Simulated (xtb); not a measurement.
The xtb input, a single point on the neutral CH2Cl radical at the geometry of its anion (not relaxed for the radical):
```
$ xtb mol.xyz --gfn 0 --chrg 0 --uhf 1 --json

# file mol.xyz
4

C      0.00376299     0.16217920    -1.24958859
Cl    -0.00156201     0.00018286     0.61906895
H      0.88406358    -0.49140260    -1.51109367
H     -0.88008742    -0.48478128    -1.51554685
```

### Question
What is the computed total energy (xtb with GFN0-xTB)?

### Answer
-7.412690 Ha

### Question
What partial charges in atom order does GFN0-xTB give?

### Answer
C1 -0.14, Cl2 -0.16, H3 0.15, H4 0.15
